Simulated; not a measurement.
Diamond-structure Ge was calculated with PBE (PAW).

A relaxed, unreconstructed slab of the (111) face has 12 atoms, two equal faces of 14.373 Å² each and an energy of -51536.5212 eV. A bulk cell of 6 atoms with the same orientation and in-plane k mesh has -25769.9087 eV. The slab is cut so that each outermost atom keeps one bond and has three broken ones. This isn't the usual cleavage plane of (111), which breaks only one bond per surface cell, so the result isn't the energy of the natural (111) face. Energies are extrapolated to zero smearing.

Settings: plane-wave cutoff 500 eV, 12×12×1 k mesh (along the axes of the cell as run), Fermi–Dirac smearing 0.05 eV, scalar-relativistic PAW data made under PBE.

Worked out: γ = (E_slab − N E_bulk per atom)/2A = [-51536.5212 − 12 × (-25769.9087/6)]/(2 × 14.373) = 0.1147 eV/Å². With 16.022 J/m² per eV/Å² this is 1.84 J/m², or 1.65 eV per surface cell and face.
